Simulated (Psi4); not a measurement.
# CH2BN (BH2(CN)), step by step

We compute a structure relaxation (HF/6-311G**), then vibrational wavenumbers of CH2BN (BH2(CN)). 

The calculation is run with Psi4 1.11.

## (1) The molecule

The species is CH2BN (5 atoms), typed as a singlet with charge 0. As SMILES, `[H]B([H])C#N`. Geometry: a GFN2-xTB relaxation, a rough one for these elements and not checked as a minimum. The run starts from this shape.

Bond lengths: B1–C4 1.511 Å, C4–N5 1.149 Å, B1–H2 1.166 Å, B1–H3 1.166 Å. Angles: B1–C4–N5 180.0°, H2–B1–C4 118.9°, H3–B1–C4 118.9°, H2–B1–H3 122.2°.

## (2) A structure relaxation at HF/6-311G(d,p) (density fitting) (run 1)

run_ase.py reads:

```python
import numpy as np
from ase.calculators.psi4 import Psi4
from ase import Atoms
from ase.optimize import LBFGS

mol = Atoms(['B', 'H', 'H', 'C', 'N'], positions=[
    [0.303740, 0.527560, 0.008500],
    [1.468860, 0.505990, 0.058320],
    [-0.298270, 1.526000, -0.026970],
    [-0.450670, -0.781610, -0.012050],
    [-1.023660, -1.777940, -0.027800],
])
calc = Psi4(atoms=mol, method='hf', basis='6-311G**', memory='1600MB', num_threads=1, charge=0, multiplicity=1, label='psi4-calc')
mol.calc = calc

opt = LBFGS(mol)
done = opt.run(fmax=0.01, steps=60)
print('converged:', done)
for s, p in zip(mol.symbols, mol.positions):
    print(f'{s:2s} {p[0]:12.6f} {p[1]:12.6f} {p[2]:12.6f}')
```

Launch:

```console
$ python run_ase.py
```

psi4-calc.dat:

```text
gradient() will perform analytic gradient computation.

   => Loading Basis Set <=

    Name: 6-311G**
    Role: ORBITAL
    Keyword: BASIS

         ---------------------------------------------------------
                                   SCF
                              RHF Reference
                        1 Threads,   1525 MiB Core
         ---------------------------------------------------------

  ==> Geometry <==

    Molecular point group: c1
    Full point group: C1

    Geometry (in Angstrom), charge = 0, multiplicity = 1:

       Center              X                  Y                   Z               Mass
    ------------   -----------------  -----------------  -----------------  -----------------
         B            0.702922245160     1.220473258267     0.019008986705    11.009305360000
         H            1.882460023575     1.193635750519     0.069888989948     1.007825032230
         H            0.088918220685     2.228624825298    -0.016673315010     1.007825032230
         C           -0.069618180946    -0.120618101686    -0.001812192367    12.000000000000
         N           -0.634865730889    -1.102485456692    -0.017222041393    14.003074004430

  Running in c1 symmetry.

  Rotational constants: A =      7.78805  B =      0.32045  C =      0.30779 [cm^-1]
  Rotational constants: A = 233479.91890  B =   9606.96006  C =   9227.28644 [MHz]
  Nuclear repulsion =   46.387473593541131

  Charge       = 0
  Multiplicity = 1
  Electrons    = 20
  Nalpha       = 10
  Nbeta        = 10

  ==> Algorithm <==

  SCF Algorithm Type is DF.
  DIIS enabled.
  MOM disabled.
  Fractional occupation disabled.
  Guess Type is SAD.
  Energy threshold   = 1.00e-08
  Density threshold  = 1.00e-08
  Integral threshold = 1.00e-12

  ==> Primary Basis <==

[... 61 lines left out ...]
   @DF-RHF iter SAD:  -116.94070686338351   -1.16941e+02   0.00000e+00
[... 1 line left out ...]
   @DF-RHF iter   2:  -118.15039611219794   -2.39661e-02   3.36283e-03 ADIIS/DIIS
[... 1 line left out ...]
   @DF-RHF iter   4:  -118.17163087469569   -8.69970e-04   1.47595e-04 ADIIS/DIIS
[... 1 line left out ...]
   @DF-RHF iter   6:  -118.17171215041724   -4.80576e-06   9.85794e-06 DIIS
[... 1 line left out ...]
   @DF-RHF iter   8:  -118.17171332514933   -3.58019e-07   1.58165e-06 DIIS
[... 1 line left out ...]
   @DF-RHF iter  10:  -118.17171336062907   -7.51882e-10   6.99481e-08 DIIS
[... 1 line left out ...]
   @DF-RHF iter  12:  -118.17171336065115   -5.25802e-13   1.47902e-09 DIIS
[... 22 lines left out ...]
    Final Occupation by Irrep:
[... 9 lines left out ...]
    Nuclear Repulsion Energy =             46.3874735935411309
[... 1 line left out ...]
    Two-Electron Energy =                  85.9348198143387094
[... 15 lines left out ...]
 Dipole X            :         -0.5654099            1.1796053            0.6141955
[... 1 line left out ...]
 Dipole Z            :         -0.0151374            0.0318101            0.0166727
[... 2 lines left out ...]
 ------------------------------------------------------------------------------------

	total time  =          0 seconds =       0.00 minutes

         ------------------------------------------------------------
                                   SCF GRAD
         ------------------------------------------------------------

  ==> Geometry <==

    Molecular point group: c1
    Full point group: C1

    Geometry (in Angstrom), charge = 0, multiplicity = 1:

       Center              X                  Y                   Z               Mass
    ------------   -----------------  -----------------  -----------------  -----------------
         B            0.702922245160     1.220473258267     0.019008986705    11.009305360000
         H            1.882460023575     1.193635750519     0.069888989948     1.007825032230
         H            0.088918220685     2.228624825298    -0.016673315010     1.007825032230
         C           -0.069618180946    -0.120618101686    -0.001812192367    12.000000000000
         N           -0.634865730889    -1.102485456692    -0.017222041393    14.003074004430

  Nuclear repulsion =   46.387473593541131

  ==> Basis Set <==

  Basis Set: 6-311G**
    Blend: 6-311G**
    Number of shells: 32
    Number of basis functions: 66
    Number of Cartesian functions: 69
    Spherical Harmonics?: true
    Max angular momentum: 2

  ==> DFJKGrad: Density-Fitted SCF Gradients <==

    Gradient:                    1
    J tasked:                  Yes
    K tasked:                  Yes
    wK tasked:                  No
    Integrals threads:           1
    Memory [MiB]:             1144
    Schwarz Cutoff:          1E-12
    Fitting Condition:       1E-10

   => Auxiliary Basis Set <=

  Basis Set: (6-311G** AUX)
    Blend: CC-PVTZ-JKFIT
    Number of shells: 95
    Number of basis functions: 297
    Number of Cartesian functions: 358
    Spherical Harmonics?: true
    Max angular momentum: 4

  -Total Gradient:
     Atom            X                  Y                   Z
    ------   -----------------  -----------------  -----------------
       1       -0.000003168399     0.000004233023    -0.000000783559
       2       -0.000007486018    -0.000002984551    -0.000001194451
       3        0.000009339089     0.000008466347    -0.000000577456
       4        0.000014351650     0.000028968789     0.000006957048
       5       -0.000013036321    -0.000038683608    -0.000004401582

	total time  =          0 seconds =       0.00 minutes
```

On the terminal:

```text
Step     Time          Energy          fmax
LBFGS:    0 19:19:04    -3215.572562        3.289502
LBFGS:    1 19:19:04    -3215.284424       11.481008
LBFGS:    2 19:19:05    -3215.609827        0.564360
LBFGS:    3 19:19:05    -3215.613455        0.190635
LBFGS:    4 19:19:06    -3215.615921        0.147403
LBFGS:    5 19:19:07    -3215.616026        0.053242
LBFGS:    6 19:19:07    -3215.616056        0.019436
LBFGS:    7 19:19:08    -3215.616078        0.036024
LBFGS:    8 19:19:08    -3215.616102        0.035600
LBFGS:    9 19:19:09    -3215.616109        0.015377
LBFGS:   10 19:19:09    -3215.616109        0.002111
converged: True
B      0.308959     0.536547     0.008371
H      1.488497     0.509710     0.059251
H     -0.305045     1.544699    -0.027311
C     -0.463581    -0.804544    -0.012450
N     -1.028829    -1.786412    -0.027860
```

Run time: 7.5 s. Hardware: 1 thread of Intel Xeon at 2.60GHz (Ice Lake), shared host; peak memory 0.22 GiB.

The path in brief:

| step | energy from the first frame kept (eV) | largest force (eV/Å) |
| --- | --- | --- |
| 0 | 0.0000 | 3.2895 |
| 1 | 0.2881 | 11.4810 |
| 2 | -0.0373 | 0.5644 |
| 3 | -0.0409 | 0.1906 |
| 4 | -0.0434 | 0.1474 |
| 5 | -0.0435 | 0.0532 |
| 6 | -0.0435 | 0.0194 |
| 7 | -0.0435 | 0.0360 |
| 8 | -0.0435 | 0.0356 |
| 9 | -0.0435 | 0.0154 |
| 10 | -0.0435 | 0.0021 |

After the run. Bond lengths: B1–C4 1.548 Å, C4–N5 1.133 Å, B1–H2 1.181 Å, B1–H3 1.181 Å. Angles: B1–C4–N5 180.0°, H2–B1–C4 118.6°, H3–B1–C4 118.7°, H2–B1–H3 122.7°.

## (3) The harmonic vibrations at HF/6-311G(d,p) (density fitting) (run 2)

ch2bn.xyz reads:

```xyz
5
CH2BN
B      0.312979     0.543524     0.008537
H      1.492517     0.516687     0.059417
H     -0.301025     1.551676    -0.027146
C     -0.459561    -0.797567    -0.012284
N     -1.024809    -1.779434    -0.027694
```

run_ase.py reads:

```python
import numpy as np
from ase.calculators.psi4 import Psi4
from ase.io import read
from ase.vibrations import Vibrations

a = read('ch2bn.xyz')
calc = Psi4(atoms=a, method='hf', basis='6-311G**', memory='1600MB', num_threads=1, charge=0, multiplicity=1, label='psi4-calc')
a.calc = calc

vib = Vibrations(a, delta=0.005)
vib.run()
vib.summary()
```

Launch:

```console
$ python run_ase.py
```

psi4-calc.dat:

```text
gradient() will perform analytic gradient computation.

   => Loading Basis Set <=

    Name: 6-311G**
    Role: ORBITAL
    Keyword: BASIS

         ---------------------------------------------------------
                                   SCF
                              RHF Reference
                        1 Threads,   1525 MiB Core
         ---------------------------------------------------------

  ==> Geometry <==

    Molecular point group: c1
    Full point group: C1

    Geometry (in Angstrom), charge = 0, multiplicity = 1:

       Center              X                  Y                   Z               Mass
    ------------   -----------------  -----------------  -----------------  -----------------
         B            0.702922116384     1.220472866776     0.017214963119    11.009305360000
         H            1.882460116384     1.193635866776     0.068094963119     1.007825032230
         H            0.088918116384     2.228624866776    -0.018468036881     1.007825032230
         C           -0.069617883616    -0.120618133224    -0.003606036881    12.000000000000
         N           -0.634865883616    -1.102485133224    -0.014016036881    14.003074004430

  Running in c1 symmetry.

  Rotational constants: A =      7.78780  B =      0.32047  C =      0.30780 [cm^-1]
  Rotational constants: A = 233472.50291  B =   9607.36318  C =   9227.66966 [MHz]
  Nuclear repulsion =   46.388666159121115

  Charge       = 0
  Multiplicity = 1
  Electrons    = 20
  Nalpha       = 10
  Nbeta        = 10

  ==> Algorithm <==

  SCF Algorithm Type is DF.
  DIIS enabled.
  MOM disabled.
  Fractional occupation disabled.
  Guess Type is SAD.
  Energy threshold   = 1.00e-08
  Density threshold  = 1.00e-08
  Integral threshold = 1.00e-12

  ==> Primary Basis <==

[... 61 lines left out ...]
   @DF-RHF iter SAD:  -116.94081288693107   -1.16941e+02   0.00000e+00
[... 1 line left out ...]
   @DF-RHF iter   2:  -118.15039724312348   -2.39720e-02   3.36275e-03 DIIS/ADIIS
[... 1 line left out ...]
   @DF-RHF iter   4:  -118.17163034690253   -8.69879e-04   1.47603e-04 DIIS/ADIIS
[... 1 line left out ...]
   @DF-RHF iter   6:  -118.17171161926487   -4.80369e-06   9.85398e-06 DIIS
[... 1 line left out ...]
   @DF-RHF iter   8:  -118.17171279262075   -3.57535e-07   1.58091e-06 DIIS
[... 1 line left out ...]
   @DF-RHF iter  10:  -118.17171282806848   -7.52024e-10   6.99394e-08 DIIS
[... 1 line left out ...]
   @DF-RHF iter  12:  -118.17171282809035   -2.84217e-13   1.52506e-09 DIIS
[... 22 lines left out ...]
    Final Occupation by Irrep:
[... 9 lines left out ...]
    Nuclear Repulsion Energy =             46.3886661591211151
[... 1 line left out ...]
    Two-Electron Energy =                  85.9359967774015985
[... 15 lines left out ...]
 Dipole X            :         -0.5653913            1.1796055            0.6142142
[... 1 line left out ...]
 Dipole Z            :         -0.0164564            0.0301473            0.0136909
[... 2 lines left out ...]
 ------------------------------------------------------------------------------------

	total time  =          1 seconds =       0.02 minutes

         ------------------------------------------------------------
                                   SCF GRAD
         ------------------------------------------------------------

  ==> Geometry <==

    Molecular point group: c1
    Full point group: C1

    Geometry (in Angstrom), charge = 0, multiplicity = 1:

       Center              X                  Y                   Z               Mass
    ------------   -----------------  -----------------  -----------------  -----------------
         B            0.702922116384     1.220472866776     0.017214963119    11.009305360000
         H            1.882460116384     1.193635866776     0.068094963119     1.007825032230
         H            0.088918116384     2.228624866776    -0.018468036881     1.007825032230
         C           -0.069617883616    -0.120618133224    -0.003606036881    12.000000000000
         N           -0.634865883616    -1.102485133224    -0.014016036881    14.003074004430

  Nuclear repulsion =   46.388666159121115

  ==> Basis Set <==

  Basis Set: 6-311G**
    Blend: 6-311G**
    Number of shells: 32
    Number of basis functions: 66
    Number of Cartesian functions: 69
    Spherical Harmonics?: true
    Max angular momentum: 2

  ==> DFJKGrad: Density-Fitted SCF Gradients <==

    Gradient:                    1
    J tasked:                  Yes
    K tasked:                  Yes
    wK tasked:                  No
    Integrals threads:           1
    Memory [MiB]:             1144
    Schwarz Cutoff:          1E-12
    Fitting Condition:       1E-10

   => Auxiliary Basis Set <=

  Basis Set: (6-311G** AUX)
    Blend: CC-PVTZ-JKFIT
    Number of shells: 95
    Number of basis functions: 297
    Number of Cartesian functions: 358
    Spherical Harmonics?: true
    Max angular momentum: 4

  -Total Gradient:
     Atom            X                  Y                   Z
    ------   -----------------  -----------------  -----------------
       1       -0.000001725632     0.000000565189     0.000126159569
       2       -0.000006455828    -0.000001986212    -0.000015578349
       3        0.000008665493     0.000007304040    -0.000015031620
       4       -0.000069706986    -0.000105178691    -0.000212348130
       5        0.000069222952     0.000099295674     0.000116798530

	total time  =          0 seconds =       0.00 minutes
```

On the terminal:

```text
---------------------
  #    meV     cm^-1
---------------------
  0    0.5i      4.4i
  1    0.5i      4.3i
  2    0.0i      0.0i
  3    0.0       0.0
  4    0.0       0.2
  5    0.8       6.4
  6   40.8     329.4
  7   44.3     357.6
  8  110.6     891.9
  9  118.9     958.6
 10  133.6    1077.3
 11  163.0    1314.9
 12  314.7    2538.6
 13  338.3    2728.8
 14  350.3    2825.3
---------------------
Zero-point energy: 0.808 eV
```

It took 19 s on 1 thread of Intel Xeon at 2.60GHz (Ice Lake), shared host; peak memory 0.26 GiB.

## (4) Outcome

```
                                   quantity          value
run 1, HF/6-311G**: total energy at the end  -118.17171 Eh
          run 1, HF/6-311G**: dipole moment         3.13 D
            run 1, HF/6-311G**: HOMO energy      -13.01 eV
            run 1, HF/6-311G**: LUMO energy        0.57 eV
          run 1, HF/6-311G**: HOMO–LUMO gap       13.58 eV
```

The optimisation (run 1, HF/6-311G**) took 10 steps and changed the energy by -0.044 eV.
